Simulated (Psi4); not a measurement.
C₂H₄NO, quartet, geometry from GFN2-xTB of the parent state (a state made from the parent by changing its charge; the spin is typed, not shown lowest).

Psi4 was given this input:
```
memory 2 GB

molecule mol {
0 4
  O     0.441030    1.197487    0.476810
  C     0.161636    0.062017    0.020882
  N     0.951994   -0.887731   -0.386614
  C    -1.335458   -0.321731   -0.096760
  H    -1.850846    0.400130   -0.732209
  H    -1.430953   -1.318667   -0.521020
  H    -1.798838   -0.296964    0.890819
  H     1.931371   -0.591985   -0.290499
}

set basis def2-svp
set reference uks

energy('tpss')
print_variables()
```

Q: Give the total energy at the level TPSS/def2-SVP run with Psi4.

A: -208.2086 Eh

Q: What <S^2> does TPSS/def2-SVP give?

A: 3.758

Q: Give the dipole moment at the level TPSS/def2-SVP.

A: 0.66 D

Q: Give the nuclear repulsion energy at the level TPSS/def2-SVP.

A: 113.0465 Eh

Q: Estimate the number of basis functions that TPSS/def2-SVP returns for this input.

A: 76

These values belong to the state on which the SCF converged, which isn't shown to be the lowest.

Q: Roughly what does it cost on one core?

A: about 40 core-seconds (a rough figure).
